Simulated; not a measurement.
Solid ammonia was calculated with rVV10 (plane waves, PAW).

Run with plane-wave cutoff 520 eV, 8×8×8 k mesh, Fermi–Dirac smearing 0.01 eV, scalar-relativistic PAW data made under PBE.

Shape and atoms are relaxed at each volume.

The direct gap at Γ against volume; x = 100 ln(V/7.633 Å³). One gap is withheld.

```csv
V (Å³/atom),x,gap (eV)
7.328,-4.08,4.297
7.480,-2.02,4.239
7.633,0.00,4.186
7.785,1.97,4.135
7.938,3.92,?
```

Fit a straight line to the rows shown, give the volume deformation potential and predict the withheld gap.

Means of the 4 rows: x̄ = -1.032, ȳ = 4.2142 eV. Σ(x − x̄)(y − ȳ) = -0.5437 and Σ(x − x̄)² = 20.343, so the slope is -0.0267 eV per unit of x, and dE_g/d ln V = -2.7 eV. At x = 3.92: 4.2142 + (-0.0267) × (3.92 − (-1.032)) = 4.082 eV. The run gives 4.090 eV, 0.008 eV above the line, as the curve bends the same way over all rows.

Note: the bulk modulus comes from volumes at which shape and atoms were relaxed.
